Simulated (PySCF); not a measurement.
Gas-phase reaction: 3 HNC + 4 C3H6 (propylene) ⇌ 3 CH2NH + 3 C4H6 (cyclic)

Computed with PySCF and rigid-rotor harmonic-oscillator thermochemistry at 1 bar. † marks an energy on the PBE0/def2-TZVP geometry and frequencies; other levels use their own. CCSD(T) freezes the core. 6-31G* has spherical d functions here. All species are closed-shell singlets. B3LYP is the form with VWN-RPA correlation. CH2NH: computed as isolated molecules; such fragments, hydroxides, amides, oligomers or adducts are transient or little studied in the gas. CCSD(T) isn't extrapolated to the basis-set limit; its ΔH°(298 K) is 115.5 kJ in def2-SVP and 106.8 kJ in def2-TZVPP. The harmonic model lacks anharmonicity and excited electronic states, which grow with temperature; levels with a mode under 35 cm⁻¹ are left out. Internal rotation in C3H6 (propylene) is treated as a harmonic vibration of one conformer, which makes the entropy rough.

ΔH° and ΔS° at 298 K: B3LYP/6-31G* 61 kJ, -208 J/K; B3LYP/def2-TZVP† 127 kJ, -207 J/K; CCSD(T)/def2-SVP† 116 kJ, -207 J/K.

With the heat capacities included, give log10 K (1 bar) at 800, 1200, 1400, 2000, 2500 K from B3LYP/6-31G*, B3LYP/def2-TZVP†, CCSD(T)/def2-SVP†.


| T (K) | B3LYP/6-31G* | B3LYP/def2-TZVP† | CCSD(T)/def2-SVP† |
|---|---|---|---|
| 800 | -15.8 | -20.0 | -19.2 |
| 1200 | -14.9 | -17.6 | -17.1 |
| 1400 | -14.6 | -17.0 | -16.5 |
| 2000 | -14.1 | -15.7 | -15.4 |
| 2500 | -13.9 | -15.2 | -14.9 |
